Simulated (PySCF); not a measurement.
**Spin-orbit coupling and the first ionisation energy along group 16**

Two-component X2C-1e calculated with PySCF 2.14: MP2 on generalised Hartree-Fock spinors (GMP2), with spin-orbit coupling off and on (screened by Boettger's factors); no Breit or QED terms. Values in eV; the references (NIST) lie between the lowest levels. Elements whose determinants are no pure J levels are left out.

| element | configurations | spin-free | with spin-orbit | shift | reference |
| --- | --- | --- | --- | --- | --- |
| O (x2c-SVPall-2c, 1s2 frozen) | [He] 2s2 2p4 → [He] 2s2 2p3 | 12.952 | 12.961 | 0.010 | 13.618 |
| S (x2c-SVPall-2c, [Ne] frozen) | [Ne] 3s2 3p4 → [Ne] 3s2 3p3 | 9.580 | 9.607 | 0.027 | 10.360 |
| Se (x2c-SVPall-2c, [Ne] frozen) | [Ar] 3d10 4s2 4p4 → [Ar] 3d10 4s2 4p3 | 9.014 | 9.129 | 0.115 | 9.752 |
| Te (x2c-SVPall-2c, [Ar] 3d10 frozen) | [Kr] 4d10 5s2 5p4 → [Kr] 4d10 5s2 5p3 | 8.114 | 8.339 | 0.225 | 9.010 |
| Po (x2c-SVPall-2c, [Kr] 4d10 4f14 frozen) | [Xe] 4f14 5d10 6s2 6p4 → [Xe] 4f14 5d10 6s2 6p3 | 7.650 | 7.927 | 0.276 | 8.418 |

The largest shift is at Po, 0.276 eV, where spin-orbit coupling lowers the species with more electrons by more than the one with fewer (starting occupations 6p1/2^2 6p3/2^2 and 6p1/2^2 6p3/2^1).

What remains against the references is mostly the basis and correlation beyond MP2.
